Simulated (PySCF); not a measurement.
## Structure and largest two-photon cross section among the few lowest singlets (linear parallel light, single beam, Lorentzian half width 0.1 eV, states within 0.08 eV summed)

Method used: TDDFT CAM-B3LYP/def2-TZVPD excited states, vertical, gas phase in PySCF. Geometry: PBE0-D3(BJ)/def2-TZVP.

Each molecule in one low-energy conformer.

Q: How does the largest two-photon cross section among the few lowest singlets (linear parallel light, single beam, Lorentzian half width 0.1 eV, states within 0.08 eV summed) change along this series?
- NCC(F)(F)F (H on N replaced by CH2CF3)
- CC(C)N (H on N replaced by iPr)
- NC1CC1 (H on N replaced by cPr)
- C=CCN (H on N replaced by allyl)

A: 
```
  molecule  S1 (eV)  f(S1)  largest σ (GM)  at photon λ (nm)
NCC(F)(F)F     6.34  0.014             1.4               276
    CC(C)N     6.01  0.013             3.8               334
    NC1CC1     5.92  0.026             4.2               353
     C=CCN     6.01  0.019             1.8               336
```
The largest two-photon cross section among the few lowest singlets (linear parallel light, single beam, Lorentzian half width 0.1 eV, states within 0.08 eV summed) is lowest for NCC(F)(F)F and highest for NC1CC1.

Run times: 4 timed runs behind this (inputs of 10 to 13 atoms) needed 27 to 63 s of wall time each, on one thread of Arm Neoverse V1. The hosts were shared with other jobs, which can slow a run.
